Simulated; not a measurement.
A nudged elastic band was laid between two geometries of C₂H₃FN (7 atoms, charge 0, multiplicity 2).

Computed with an electronic-structure code, UKS PBE-D4/def2-SVP.

```json
{
  "movable images": "5",
  "climbing image": "yes",
  "spring": "5.0 eV/Å²",
  "optimiser": "quadratic models (default)",
  "start path": "through a guess of the saddle point",
  "force threshold": "0.05 eV/Å",
  "iteration limit": "60",
  "end points": "relaxed"
}
```

Initial state:

```xyz
7
Properties=species:S:1:pos:R:3
N -1.383 0.842 -0.045
C -0.201 0.615 0.268
C 0.685 -0.534 -0.043
F 0.102 -1.529 -0.815
H -1.824 1.719 0.280
H 1.587 -0.142 -0.568
H 1.033 -0.972 0.922
```

Final state:

```xyz
7
Properties=species:S:1:pos:R:3
N -1.280 0.660 0.006
C -0.053 0.287 0.302
C 0.633 -0.699 -0.437
F 0.068 -1.302 -1.475
H -1.578 1.388 0.677
H 1.660 -1.036 -0.217
H 0.550 0.702 1.144
```

Problem. What changes between the two ends?

Solution. Bonds broken: C3–H7. Bonds formed: C2–H7.

Problem. What energy profile does the band end with?

Solution. The run converged. The highest image is number 3 of 0 to 6, 1.61 eV above the first end and 2.05 eV above the last; the last end lies 0.44 eV below the first. A vibrational analysis at the climbing image gives one clearly imaginary mode, 1498i cm⁻¹: a first-order saddle point.

```
image  path coordinate (Å)  energy (eV)  C3–H7 (Å)  C2–H7 (Å)
    0                 0.00         0.00       1.12       2.11
    1                 0.46         0.11       1.12       1.98
    2                 0.93         0.66       1.15       1.71
    3                 1.39         1.61       1.40       1.34
    4                 1.88         0.49       1.80       1.14
    5                 2.37        -0.25       2.04       1.11
    6                 2.85        -0.44       2.11       1.12
```

Problem. What is the geometry of the highest image?

Solution. 
```xyz
7
Properties=species:S:1:pos:R:3
N -1.325 0.921 -0.029
C -0.125 0.509 0.066
C 0.655 -0.582 -0.350
F 0.187 -1.660 -1.029
H -1.689 1.493 0.745
H 1.753 -0.487 -0.398
H 0.545 -0.194 0.995
```

Problem. What are the harmonic wavenumbers there?

Solution. 1498i, 205, 525, 546, 666, 723, 946, 1015, 1131, 1157, 1333, 1749, 1943, 3118, 3442 cm⁻¹.

Time of the run: 33 s on 2 threads of AMD EPYC 9R14 (Zen 4), with other jobs on the host, peak memory 0.16 GiB.
